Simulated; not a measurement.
Molecular dynamics of CH₈OSi

The input (input.yaml):

```yaml
crystal:
  periodic: [false, false, false]
  atoms:
    - { symbol: Si, position_ang: [-0.299407, 0.246772, -0.041033] }
    - { symbol: C, position_ang: [-0.057935, 0.060564, 2.228634] }
    - { symbol: H, position_ang: [0.316333, 1.057568, 2.432144] }
    - { symbol: H, position_ang: [-0.645998, -0.229533, 3.103841] }
    - { symbol: H, position_ang: [0.778066, -0.627705, 2.177965] }
    - { symbol: H, position_ang: [1.110741, 0.675813, 0.115779] }
    - { symbol: H, position_ang: [-0.811791, 1.315886, -0.918638] }
    - { symbol: H, position_ang: [-0.190916, -1.077373, -0.684116] }
    - { symbol: O, position_ang: [-2.034578, -0.065265, 0.646248] }
    - { symbol: H, position_ang: [-2.451946, -0.878634, 0.379522] }
    - { symbol: H, position_ang: [-1.277067, -0.126096, 1.551953] }
basis:
  gaussian: { orbitals: "6-31G*" }
hamiltonian:
  xc: hf
md:
  timestep: 0.5
  n_steps: 200
  ensemble: nve
  temperature: 300.0
  initial_velocities: maxwell_boltzmann
  seed: 7306
```

Launched with:

```bash
$ dft run input.yaml --threads 1 --pin off --max-ram 2048MiB --backend cpu --events-out ev --progress --plain --runs-dir out
```

It starts at the highest image of a converged band. Of that band: Neighbouring images differ by up to 4.1 eV, so the band resolves the path poorly. A vibrational analysis at the climbing image gives 2 clearly imaginary modes (1937i, 170i cm⁻¹): a point of higher order. A lower path may pass nearby, or the ends, which weren't checked, may share the extra mode.

Output, in part (one step line in 4, the closing report, with atoms numbered from 0):

```
md step     0: t =     0.00 fs  T =   300.0 K  F+E_penalty+E_count = -11052.53859417 eV  E_kin = 0.349002 eV  conserved = -11052.18959218 eV  (32 SCF iters)
md step     4: t =     2.00 fs  T =   233.6 K  F+E_penalty+E_count = -11052.45998724 eV  E_kin = 0.271802 eV  conserved = -11052.18818495 eV  (32 SCF iters)
md step     8: t =     4.00 fs  T =   225.3 K  F+E_penalty+E_count = -11052.45001935 eV  E_kin = 0.262119 eV  conserved = -11052.18790062 eV  (32 SCF iters)
md step    12: t =     6.00 fs  T =   392.2 K  F+E_penalty+E_count = -11052.64427162 eV  E_kin = 0.456276 eV  conserved = -11052.18799567 eV  (30 SCF iters)
md step    16: t =     8.00 fs  T =   641.7 K  F+E_penalty+E_count = -11052.93941654 eV  E_kin = 0.746540 eV  conserved = -11052.19287625 eV  (31 SCF iters)
md step    20: t =    10.00 fs  T =   719.1 K  F+E_penalty+E_count = -11053.02307515 eV  E_kin = 0.836553 eV  conserved = -11052.18652187 eV  (32 SCF iters)
md step    24: t =    12.00 fs  T =  1087.8 K  F+E_penalty+E_count = -11053.45900518 eV  E_kin = 1.265475 eV  conserved = -11052.19353059 eV  (31 SCF iters)
md step    28: t =    14.00 fs  T =  1039.1 K  F+E_penalty+E_count = -11053.39581576 eV  E_kin = 1.208771 eV  conserved = -11052.18704430 eV  (31 SCF iters)
md step    32: t =    16.00 fs  T =  1468.7 K  F+E_penalty+E_count = -11053.89943619 eV  E_kin = 1.708604 eV  conserved = -11052.19083235 eV  (30 SCF iters)
md step    36: t =    18.00 fs  T =  1786.4 K  F+E_penalty+E_count = -11054.26812395 eV  E_kin = 2.078177 eV  conserved = -11052.18994656 eV  (31 SCF iters)
md step    40: t =    20.00 fs  T =  2247.1 K  F+E_penalty+E_count = -11054.80873028 eV  E_kin = 2.614125 eV  conserved = -11052.19460494 eV  (30 SCF iters)
md step    44: t =    22.00 fs  T =  2431.2 K  F+E_penalty+E_count = -11055.01800154 eV  E_kin = 2.828314 eV  conserved = -11052.18968737 eV  (30 SCF iters)
md step    48: t =    24.00 fs  T =  2524.2 K  F+E_penalty+E_count = -11055.12550974 eV  E_kin = 2.936471 eV  conserved = -11052.18903897 eV  (29 SCF iters)
md step    52: t =    26.00 fs  T =  2840.0 K  F+E_penalty+E_count = -11055.49552609 eV  E_kin = 3.303912 eV  conserved = -11052.19161427 eV  (30 SCF iters)
md step    56: t =    28.00 fs  T =  2823.2 K  F+E_penalty+E_count = -11055.47541573 eV  E_kin = 3.284363 eV  conserved = -11052.19105306 eV  (29 SCF iters)
md step    60: t =    30.00 fs  T =  2954.2 K  F+E_penalty+E_count = -11055.62934125 eV  E_kin = 3.436729 eV  conserved = -11052.19261215 eV  (30 SCF iters)
md step    64: t =    32.00 fs  T =  3119.1 K  F+E_penalty+E_count = -11055.81864628 eV  E_kin = 3.628598 eV  conserved = -11052.19004801 eV  (31 SCF iters)
md step    68: t =    34.00 fs  T =  3134.4 K  F+E_penalty+E_count = -11055.83564864 eV  E_kin = 3.646328 eV  conserved = -11052.18932112 eV  (30 SCF iters)
md step    72: t =    36.00 fs  T =  3311.8 K  F+E_penalty+E_count = -11056.04292597 eV  E_kin = 3.852755 eV  conserved = -11052.19017106 eV  (30 SCF iters)
md step    76: t =    38.00 fs  T =  3375.6 K  F+E_penalty+E_count = -11056.11968889 eV  E_kin = 3.926932 eV  conserved = -11052.19275715 eV  (30 SCF iters)
md step    80: t =    40.00 fs  T =  3293.0 K  F+E_penalty+E_count = -11056.02060109 eV  E_kin = 3.830872 eV  conserved = -11052.18972877 eV  (31 SCF iters)
md step    84: t =    42.00 fs  T =  3344.4 K  F+E_penalty+E_count = -11056.08094939 eV  E_kin = 3.890698 eV  conserved = -11052.19025163 eV  (31 SCF iters)
md step    88: t =    44.00 fs  T =  3286.3 K  F+E_penalty+E_count = -11056.01343623 eV  E_kin = 3.823033 eV  conserved = -11052.19040318 eV  (32 SCF iters)
md step    92: t =    46.00 fs  T =  3254.4 K  F+E_penalty+E_count = -11055.97487941 eV  E_kin = 3.785926 eV  conserved = -11052.18895335 eV  (31 SCF iters)
md step    96: t =    48.00 fs  T =  3289.7 K  F+E_penalty+E_count = -11056.01994952 eV  E_kin = 3.827023 eV  conserved = -11052.19292612 eV  (32 SCF iters)
md step   100: t =    50.00 fs  T =  3189.5 K  F+E_penalty+E_count = -11055.89804857 eV  E_kin = 3.710417 eV  conserved = -11052.18763179 eV  (31 SCF iters)
md step   104: t =    52.00 fs  T =  3388.3 K  F+E_penalty+E_count = -11056.13330041 eV  E_kin = 3.941787 eV  conserved = -11052.19151335 eV  (32 SCF iters)
md step   108: t =    54.00 fs  T =  3412.5 K  F+E_penalty+E_count = -11056.16062463 eV  E_kin = 3.969892 eV  conserved = -11052.19073257 eV  (31 SCF iters)
md step   112: t =    56.00 fs  T =  3398.5 K  F+E_penalty+E_count = -11056.14297286 eV  E_kin = 3.953571 eV  conserved = -11052.18940228 eV  (30 SCF iters)
md step   116: t =    58.00 fs  T =  3438.0 K  F+E_penalty+E_count = -11056.19148871 eV  E_kin = 3.999567 eV  conserved = -11052.19192123 eV  (30 SCF iters)
md step   120: t =    60.00 fs  T =  3326.4 K  F+E_penalty+E_count = -11056.05815821 eV  E_kin = 3.869689 eV  conserved = -11052.18846935 eV  (30 SCF iters)
md step   124: t =    62.00 fs  T =  3361.3 K  F+E_penalty+E_count = -11056.10189510 eV  E_kin = 3.910360 eV  conserved = -11052.19153540 eV  (30 SCF iters)
md step   128: t =    64.00 fs  T =  3373.5 K  F+E_penalty+E_count = -11056.11595947 eV  E_kin = 3.924555 eV  conserved = -11052.19140478 eV  (31 SCF iters)
md step   132: t =    66.00 fs  T =  3288.5 K  F+E_penalty+E_count = -11056.01526371 eV  E_kin = 3.825649 eV  conserved = -11052.18961507 eV  (30 SCF iters)
md step   136: t =    68.00 fs  T =  3250.6 K  F+E_penalty+E_count = -11055.97167893 eV  E_kin = 3.781578 eV  conserved = -11052.19010113 eV  (30 SCF iters)
md step   140: t =    70.00 fs  T =  3320.0 K  F+E_penalty+E_count = -11056.05121078 eV  E_kin = 3.862301 eV  conserved = -11052.18890978 eV  (30 SCF iters)
md step   144: t =    72.00 fs  T =  3503.8 K  F+E_penalty+E_count = -11056.26960710 eV  E_kin = 4.076132 eV  conserved = -11052.19347470 eV  (31 SCF iters)
md step   148: t =    74.00 fs  T =  3489.3 K  F+E_penalty+E_count = -11056.24933615 eV  E_kin = 4.059285 eV  conserved = -11052.19005143 eV  (30 SCF iters)
md step   152: t =    76.00 fs  T =  3497.9 K  F+E_penalty+E_count = -11056.26061017 eV  E_kin = 4.069202 eV  conserved = -11052.19140813 eV  (30 SCF iters)
md step   156: t =    78.00 fs  T =  3342.6 K  F+E_penalty+E_count = -11056.07800189 eV  E_kin = 3.888546 eV  conserved = -11052.18945564 eV  (30 SCF iters)
md step   160: t =    80.00 fs  T =  3298.7 K  F+E_penalty+E_count = -11056.02733892 eV  E_kin = 3.837485 eV  conserved = -11052.18985389 eV  (31 SCF iters)
md step   164: t =    82.00 fs  T =  3332.7 K  F+E_penalty+E_count = -11056.07020637 eV  E_kin = 3.877061 eV  conserved = -11052.19314511 eV  (31 SCF iters)
md step   168: t =    84.00 fs  T =  3264.1 K  F+E_penalty+E_count = -11055.98632288 eV  E_kin = 3.797300 eV  conserved = -11052.18902328 eV  (31 SCF iters)
md step   172: t =    86.00 fs  T =  3338.2 K  F+E_penalty+E_count = -11056.07562407 eV  E_kin = 3.883468 eV  conserved = -11052.19215656 eV  (32 SCF iters)
md step   176: t =    88.00 fs  T =  3175.8 K  F+E_penalty+E_count = -11055.88331467 eV  E_kin = 3.694534 eV  conserved = -11052.18878104 eV  (30 SCF iters)
md step   180: t =    90.00 fs  T =  3251.5 K  F+E_penalty+E_count = -11055.97115383 eV  E_kin = 3.782635 eV  conserved = -11052.18851851 eV  (31 SCF iters)
md step   184: t =    92.00 fs  T =  3581.1 K  F+E_penalty+E_count = -11056.36118301 eV  E_kin = 4.166017 eV  conserved = -11052.19516569 eV  (31 SCF iters)
md step   188: t =    94.00 fs  T =  3433.4 K  F+E_penalty+E_count = -11056.18155886 eV  E_kin = 3.994160 eV  conserved = -11052.18739863 eV  (31 SCF iters)
md step   192: t =    96.00 fs  T =  3569.8 K  F+E_penalty+E_count = -11056.34632770 eV  E_kin = 4.152889 eV  conserved = -11052.19343889 eV  (30 SCF iters)
md step   196: t =    98.00 fs  T =  3399.5 K  F+E_penalty+E_count = -11056.14475686 eV  E_kin = 3.954814 eV  conserved = -11052.18994256 eV  (29 SCF iters)
md step   200: t =   100.00 fs  T =  3227.3 K  F+E_penalty+E_count = -11055.94309999 eV  E_kin = 3.754451 eV  conserved = -11052.18864864 eV  (32 SCF iters)
Total energy: -11055.94309999 eV, -406.2984149372 hartree
Atom 0 at    -0.953670     0.263683    -1.608328 Å, force     0.761126     1.387085    -1.757532 eV/Å
Atom 1 at     1.200004     0.003297     6.489371 Å, force    -1.975565    -1.432212    -3.861342 eV/Å
Atom 2 at     0.207394     0.549945     6.215501 Å, force     2.352930    -0.577877     0.510488 eV/Å
Atom 3 at     2.010249     0.150821     5.653436 Å, force    -2.100099    -0.532749     1.534021 eV/Å
Atom 4 at     0.826569    -1.111125     6.536714 Å, force     1.527254     2.348555     0.210469 eV/Å
Atom 5 at     0.351625    -0.176553    -1.135057 Å, force     0.325307    -0.171926    -0.314003 eV/Å
Atom 6 at    -1.052935     1.757628    -1.636731 Å, force     0.470074    -0.213891    -0.375655 eV/Å
Atom 7 at    -1.420418    -0.251188    -2.933802 Å, force     0.640251     0.060575     0.163404 eV/Å
Atom 8 at    -2.014376    -0.149703    -0.515047 Å, force    -1.898847    -0.946830     2.004880 eV/Å
Atom 9 at    -2.809397     0.356773    -0.570329 Å, force    -0.298092    -0.115060     0.278785 eV/Å
Atom 10 at     1.633645     0.385030     7.359414 Å, force     0.195661     0.194330     1.606484 eV/Å
Dipole moment:    -0.113766     0.174961    -0.133177 e Å
```

The run went to its last step. The conserved energy stayed within 0.58 meV per atom of its start (net change 0.086 meV per atom), so the integration is sound. The kinetic energy rose, since the run started high on the potential surface and went downhill. It ends in pieces (CH4 + H4OSi), so much of that is their flight and rotation, not heat. A run of 0.1 ps of so small a system gives no equilibrium averages. The orbitals stay closed-shell, which can raise the energy where a bond breaks towards radicals; this wasn't checked here.

Between its relaxed ends the band would form Si1–O9, C2–H11 and break Si1–C2, O9–H11. These pairs go: Si1–O9 1.89 → 1.58 Å, C2–H11 1.41 → 1.04 Å, Si1–C2 2.29 → 8.38 Å, O9–H11 1.18 → 8.69 Å. In the last frame they stand as after the step (other bonds may differ from the relaxed reactants and products). It ends as CH4 + H4OSi. Pairs count as bonded within 1.25 times the sum of covalent radii (0.12 Å more for H–H).

Last frame:

```xyz
11
Properties=species:S:1:pos:R:3
Si -0.954 0.264 -1.608
C 1.200 0.003 6.489
H 0.207 0.550 6.215
H 2.010 0.151 5.653
H 0.827 -1.111 6.537
H 0.352 -0.177 -1.135
H -1.053 1.758 -1.637
H -1.420 -0.251 -2.934
O -2.014 -0.150 -0.515
H -2.809 0.357 -0.570
H 1.634 0.385 7.359
```

Run time: 110 s on 1 thread of Intel(R) Xeon(R) 6975P-C (Granite Rapids) (shared host), peak memory 0.11 GiB.
